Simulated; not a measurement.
Input for the program: R-CCSD(T)/aug-cc-pVDZ on CH6O2 (a complex).

Input:
```yaml
crystal:
  periodic: [false, false, false]
  atoms:
    - {symbol: O, position_ang: [0.14487543, -0.00836163, -0.15266882]}
    - {symbol: H, position_ang: [-0.32316554, -0.70630735, -0.62397733]}
    - {symbol: H, position_ang: [-0.14574739, 0.81884071, -0.55223325]}
    - {symbol: C, position_ang: [0.64970525, -0.25062812, 3.43851177]}
    - {symbol: O, position_ang: [-0.51654418, -0.06248173, 2.66025389]}
    - {symbol: H, position_ang: [1.15170985, -1.20006196, 3.21446242]}
    - {symbol: H, position_ang: [0.34595890, -0.26628099, 4.48563863]}
    - {symbol: H, position_ang: [1.37517157, 0.56155432, 3.30555240]}
    - {symbol: H, position_ang: [-0.26326084, -0.04800579, 1.72472947]}
basis:
  gaussian:
    orbitals: aug-cc-pVDZ
magnetization: {spin_polarized: false}
correlation: {method: ccsd_t, electrons: outside_noble_gas}
scf: {lower_state_search: off}
```

Program output:

```
WARN dft: RAYON_NUM_THREADS=1 ignored (pool sized by the plan → 1); use --threads N
Functional definition: HF
these checks for a lower state are left out or cut short: stability, starts, cluster_reference, orbital_swaps, neighbouring_geometries, increment
integrals: 0.23 GiB planned
1176 factors; integrals over basis functions are off by at most 8.5e-4 eV
mean field: 0.27 GiB planned
mean field evaluation 1: about -5196.8267 eV, gradient 4.3e1 eV
mean field evaluation 2: about -5196.8264 eV, gradient 4.3e1 eV
mean field evaluation 4: about -5200.2846 eV, gradient 3.0e0 eV
mean field evaluation 8: about -5200.3141 eV, gradient 1.7e-4 eV
mean field -5200.31408806 eV, -191.1080178367 hartree, gradient 1.8e-6 eV, S^2 0.000000; 0 other end points of the search recorded, 0 dependent functions left out
3 core orbitals not correlated
reference -5200.31408806 eV, -191.1080178367 hartree; 11, 11 occupied and 109, 109 virtual orbitals, 1176 factors
second order -15.86543233 eV of doubles, -0.00000000 eV of singles
coupled cluster: 0.69 GiB planned
cycle   1  -16.24171442 eV  change   -3.8e-1 eV  update   8.5e-2
cycle   2  -16.60621355 eV  change   -3.6e-1 eV  update   2.3e-2
cycle   3  -16.70207223 eV  change   -9.6e-2 eV  update   1.2e-2
cycle   4  -16.69798547 eV  change    4.1e-3 eV  update   2.3e-3
cycle   5  -16.69737165 eV  change    6.1e-4 eV  update   9.2e-4
cycle   6  -16.69779112 eV  change   -4.2e-4 eV  update   2.9e-4
cycle   7  -16.69770731 eV  change    8.4e-5 eV  update   1.0e-4
cycle   8  -16.69764924 eV  change    5.8e-5 eV  update   3.6e-5
cycle   9  -16.69764707 eV  change    2.2e-6 eV  update   1.4e-5
perturbative correction -0.44278194 eV, -0.0162719363 hartree
Total energy: -5217.45451707 eV, -191.7379169846 hartree
Checks for a lower state left out: stability, starts, cluster_reference, orbital_swaps, neighbouring_geometries, increment
```

The run converged.

Cost: around 27 core-seconds (rough).
